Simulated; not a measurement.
Reaction: C2H4Si (SMILES C#C[SiH3]) → SiH3 (SMILES [SiH3], doublet) + C2H (SMILES [C]#C, doublet) (the C-Si bond breaks)
Each species at its own B3LYP-D3(BJ)/def2-TZVP minimum.

Quantity: bond dissociation energy (electronic), in kJ/mol. Open shells are spin-unrestricted; no spin-orbit coupling. CBS(X,Y): correlation extrapolated as X^-3, Hartree-Fock from the larger set (Q,5: extrapolated as (X+1)exp(-9√X)). A bracket is a step between two methods taken in the basis named. Functionals run without relativity, which enters their misses. Double hybrids freeze cores in their MP2 part. '+ core + X2C': CCSD(T) terms for core correlation (cc-pwCVTZ, 1s frozen past Ne) and scalar relativity (cc-pVTZ-DK). The UHF reference of C2H ([C]#C, doublet) is spin-contaminated (<S^2> up to 0.36 over the pure value in the sets run).

CCSD(T)/CBS(cc-pV(Q+d)Z,cc-pV(5+d)Z) + [CCSDT(Q) - CCSD(T)]/cc-pV(D+d)Z + core + X2C gives 546.1 kJ/mol.

Task: What does PBE/def2-TZVPD give here, and how do the other levels compare?

Result: PBE gives 534.2 kJ/mol, 11.9 kJ/mol below it. Differences of the others: B3LYP/def2-TZVPD -12.4; PBE0/def2-TZVPD -11.4; B2PLYP/def2-TZVPD -0.6; CCSD(T)/CBS(cc-pV(Q+d)Z,cc-pV(5+d)Z) + core + X2C 3.0 kJ/mol.
